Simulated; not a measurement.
**Interlayer binding energy of 2H MoTe2 at several levels of theory**

No measured value is used here.

```
level (code)          value (meV/Å²)  cell (Å³/atom)
--------------------  --------------  --------------
LDA                    15.1           23.97
PBE                     1.1           27.99
PBE-D4                 33.4           24.29
r²SCAN                  5.6           27.01
r²SCAN-D4              19.9           25.87
PBE0-D3(BJ)            44.7           24.17
PBE0-D4                36.2           23.73
```

LDA: LDA has no dispersion term either, though it tends to give short spacings of layers, chains or molecules. PBE, r²SCAN: the cell comes from a level without a dispersion term, which matters for the spacing of layers, chains or molecules. PBE0-D4: a distance lies near a switch of the dispersion term, which can move the cell. Values are at the level's own equilibrium cell; PBE0-D3(BJ) at the PBE-D3(BJ) cell. The program's density-functional and Hartree–Fock values are scalar-relativistic unless marked +SOC, with PAW data made under PBE.

The program is a first-principles code.
